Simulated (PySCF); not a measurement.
Isomers of C5H11N, mass 85.089 u with the commonest isotopes. Computed with PBE0/pcSseg-1 in PySCF (dipole) on a GFN2-xTB geometry, gas phase. One conformer each, none proved a minimum here; rigid rotors.

Problem. Order these by rotational constant B, smallest first.
A. `[CH3:1][C@H:2]1[CH2:3][CH2:4][N:5]1[CH3:6]` with C1–C2–C3–C4 131°, C2–C3–C4–N5 -14°, C3–C4–N5–C6 139°, C1–C2–N5–C4 -135°
B. `[CH3:1][CH2:2][NH:3][CH:4]1[CH2:5][CH2:6]1` with C1–C2–N3–C4 66°, C2–N3–C4–C5 -164°
C. `[CH2:1]1[CH2:2][CH2:3][NH:4][CH2:5][CH2:6]1` with C6–C1–C2–C3 -55°, C1–C2–C3–N4 56°, C2–C3–N4–C5 -56°, C3–N4–C5–C6 56°

Solution. B (2244 MHz), A (3608 MHz), C (4453 MHz).

Problem. Order these by rotational constant C, largest first.
A. `[CH3:1][CH2:2][NH:3][CH:4]1[CH2:5][CH2:6]1` with C1–C2–N3–C4 66°, C2–N3–C4–C5 -164°
B. `[CH3:1][C@H:2]1[CH2:3][CH2:4][N:5]1[CH3:6]` with C1–C2–C3–C4 131°, C2–C3–C4–N5 -14°, C3–C4–N5–C6 139°, C1–C2–N5–C4 -135°
C. `[CH2:1]1[CH2:2][CH2:3][NH:4][CH2:5][CH2:6]1` with C6–C1–C2–C3 -55°, C1–C2–C3–N4 56°, C2–C3–N4–C5 -56°, C3–N4–C5–C6 56°

Solution. C (2586 MHz), B (2339 MHz), A (1912 MHz).

Problem. Order these by rotational constant A, smallest first.
A. `[CH2:1]1[CH2:2][CH2:3][NH:4][CH2:5][CH2:6]1` with C6–C1–C2–C3 -55°, C1–C2–C3–N4 56°, C2–C3–N4–C5 -56°, C3–N4–C5–C6 56°
B. `[CH3:1][C@H:2]1[CH2:3][CH2:4][N:5]1[CH3:6]` with C1–C2–C3–C4 131°, C2–C3–C4–N5 -14°, C3–C4–N5–C6 139°, C1–C2–N5–C4 -135°
C. `[CH3:1][CH2:2][NH:3][CH:4]1[CH2:5][CH2:6]1` with C1–C2–N3–C4 66°, C2–N3–C4–C5 -164°

Solution. A (4565 MHz), B (4840 MHz), C (7516 MHz).

```json
{"SMILES": "C[C@H]1CCN1C", "point group": "C1", "Ia (u·Å²)": "104.42", "Ib (u·Å²)": "140.08", "Ic (u·Å²)": "216.04", "κ": "0.01", "μa (D)": "0.04", "μb (D)": "0.26", "μc (D)": "0.78"}
{"SMILES": "C1CCNCC1", "point group": "Cs", "Ia (u·Å²)": "110.70", "Ib (u·Å²)": "113.48", "Ic (u·Å²)": "195.41", "κ": "0.89", "μa (D)": "1.07", "μb (D)": "0.00", "μc (D)": "0.54"}
{"SMILES": "CCNC1CC1", "point group": "C1", "Ia (u·Å²)": "67.24", "Ib (u·Å²)": "225.22", "Ic (u·Å²)": "264.26", "κ": "-0.88", "μa (D)": "0.29", "μb (D)": "0.86", "μc (D)": "0.20"}
```

Timing: 3 timed runs behind this (PBE0/pcSseg-1 NMR shielding; inputs of 17 atoms) took 17 to 29 s of wall time each, on one thread of Intel Xeon at 2.7 GHz (where recorded). Some hosts were shared with other jobs.
